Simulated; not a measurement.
We consider chalcopyrite AgGaSe2, described by revPBE (PAW).

Settings: plane-wave cutoff 520 eV, 8×8×8 k mesh, Fermi–Dirac smearing 0.01 eV, no spin polarisation, scalar-relativistic PAW data made under PBE.

On both sides of the equilibrium volume: at 26.007 Å³/atom the pressure is 0.96 GPa and the direct gap at Γ 0.304 eV; at 27.069 Å³/atom they are -0.83 GPa and 0.225 eV. The fitted bulk modulus is 44.6 GPa.

Question: Work out the volume deformation potential of this gap and its pressure coefficient, in two ways.

Answer: a_V = dE_g/d ln V = (0.225 − 0.304)/ln(27.069/26.007) = -1.97 eV. Since dP = −B d ln V, dE_g/dP = −a_V/B = 44 meV/GPa. Straight from the pressures: (0.304 − 0.225)/(0.96 − (-0.83)) = 44 meV/GPa. At this level and over this range the gap at Γ widens under pressure.

Spin–orbit coupling is not included; it can close a gap this small.
